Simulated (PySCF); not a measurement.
Species: C3H9O2P.
Numbering: `[CH3:1][O:2][CH2:3][P@H:4]([CH3:5])=[O:6]` (hydrogens: H7, H8, H9 on C1; H10, H11 on C3; H12 on P4; H13, H14, H15 on C5)

Structure used (GFN2-xTB), in Å, numbered top down from 1:
```
atom  x, y, z in Å
C1     2.3507   -0.0375    0.2417
O2     1.5990   -0.5829   -0.8132
C3     0.2748   -0.8324   -0.4630
P4    -0.6221    0.6899    0.1136
C5    -2.3811    0.1979    0.1316
O6    -0.3388    1.9101   -0.6407
H7     3.3643    0.0886   -0.1332
H8     1.9486    0.9388    0.5417
H9     2.3604   -0.7086    1.1104
H10    0.1979   -1.6155    0.3088
H11   -0.2253   -1.1784   -1.3748
H12   -0.3283    0.7729    1.4789
H13   -2.7051    0.0586   -0.8991
H14   -2.5468   -0.7104    0.7024
H15   -2.9525    1.0169    0.5643
```

Theory: TDDFT B3LYP/def2-SVPD, vertical, gas phase, core orbitals frozen in the response in PySCF.

Transition dipole moments from the ground state, in atomic units and in the frame of the coordinates above (overall signs are arbitrary), for the states with f of 0.002 or more among the lowest 8:

```csv
state,E (eV),μx,μy,μz
S1,6.439,-0.103,0.366,-0.129
S2,6.516,-0.052,0.112,0.109
S3,6.967,-0.123,0.043,0.135
S4,7.027,-0.124,-0.162,-0.014
S6,7.170,0.301,0.179,-0.424
S8,7.540,-0.008,-0.190,0.011
```

Question: Work out the oscillator strengths.

Answer: f = (2/3) ΔE |μ|² with ΔE in hartree (27.2114 eV).

```json
{"state": "S1", "|μ|² (au)": "0.162", "|μ| (D)": "1.02", "f": "0.025"}
{"state": "S2", "|μ|² (au)": "0.027", "|μ| (D)": "0.42", "f": "0.004"}
{"state": "S3", "|μ|² (au)": "0.035", "|μ| (D)": "0.48", "f": "0.006"}
{"state": "S4", "|μ|² (au)": "0.042", "|μ| (D)": "0.52", "f": "0.007"}
{"state": "S6", "|μ|² (au)": "0.303", "|μ| (D)": "1.40", "f": "0.053"}
{"state": "S8", "|μ|² (au)": "0.036", "|μ| (D)": "0.49", "f": "0.007"}
```

Question: What angle do the transition dipoles of S1 and S6 make?

Answer: |cos θ| = |μa·μb| / (|μa| |μb|) = 0.41, so θ ≈ 66° (taken between 0 and 90°, since the signs are arbitrary).

Question: What peak molar absorption coefficient would the strongest computed level give as a lone Gaussian band 0.5 eV wide at half height?

Answer: ε(max) = 2.175×10⁸ f / FWHM, with the width in cm⁻¹. S6: 2.175×10⁸ × 0.0532 / 4033 ≈ 2900 L mol⁻¹ cm⁻¹.

One conformer stands for the species.

Run time: the TDDFT B3LYP/def2-SVPD run behind this (15 atoms in its input) took 30 s of wall time on one thread of Arm Neoverse V1, with a peak memory of 0.81 GiB. The host was shared, so the time is rough.
